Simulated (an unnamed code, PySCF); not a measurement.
System: silicon monoxide triplet, SiO, charge 0, multiplicity 3. SMILES: O=[Si]
Geometry: optimised at B3LYP-D3(BJ)/def2-TZVP (unnamed code).

Wanted: vertical ionisation energy (to the doublet state of charge +1; each state is the SCF solution reached for its spin; for the doublet the Hartree-Fock reference is unstable and T1 is 0.074; for the triplet the Hartree-Fock reference is unstable and T1 is 0.051), in eV. Correlated levels leave the core frozen; radicals and triplets are spin-unrestricted; no spin-orbit term is included. Non-relativistic. 

```tsv
level	program	vertical ionisation energy (eV)
SVWN5/def2-TZVPD	unnamed code	7.53
PBE/def2-TZVPD	unnamed code	7.50
r2SCAN/def2-TZVPD	unnamed code	7.65
B3LYP/def2-TZVPD	unnamed code	7.52
PBE0/def2-TZVPD	unnamed code	7.61
BHLYP/def2-TZVPD	unnamed code	7.30
CAM-B3LYP/def2-TZVPD	unnamed code	7.54
wB97M-V/def2-TZVPD	unnamed code	7.22
wB97X-V/def2-TZVPD	unnamed code	7.44
CCSD/def2-SVPD	unnamed code	7.29
CCSD/aug-cc-pV(T+d)Z	unnamed code	7.40
CCSD/def2-TZVPPD	unnamed code	7.38
CCSD/aug-cc-pV(Q+d)Z	unnamed code	7.43
CCSD/def2-QZVPPD	unnamed code	7.42
CCSD(T)/aug-cc-pV(D+d)Z	unnamed code	7.32
CCSD(T)/def2-SVPD	unnamed code	7.31
CCSD(T)/aug-cc-pV(T+d)Z	unnamed code	7.43
CCSD(T)/def2-TZVPPD	unnamed code	7.41
CCSD(T)/aug-cc-pV(Q+d)Z	unnamed code	7.46
CCSD(T)/def2-QZVPPD	unnamed code	7.45
```

For comparison, minus the highest occupied orbital energy (PySCF): 4.05 eV at BP86/def2-TZVPD, 7.81 eV at HF/def2-TZVPD, 5.04 eV at PW6B95/def2-TZVPD.
